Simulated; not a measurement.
For rock-salt YN, LC-ωPBE (PAW) gives:

```
Item                          Value
-------------------------  --------
TO(Γ) frequency            240 cm⁻¹
elastic constant C11        355 GPa
elastic constant C44        145 GPa
polycrystal shear modulus   139 GPa
```

Question: What does Hartree–Fock (plane waves, PAW) give for the same quantities?

Answer: 
- zone-centre TO phonon frequency: 253 cm⁻¹ (increases by 5.4 %)
- elastic constant C11: 310 GPa (decreases by 13 %)
- elastic constant C44: 155 GPa (goes up by 6.9 %)
- Voigt–Reuss–Hill shear modulus: 132 GPa (drops by 5.0 %)

Changes are worked out from the printed values.

Unless a cell is named, each level is at its own relaxed cell (LC-ωPBE 14.50, Hartree–Fock 15.27 Å³/atom).

The program's density-functional and Hartree–Fock values are scalar-relativistic unless marked +SOC, with PAW data made under PBE.
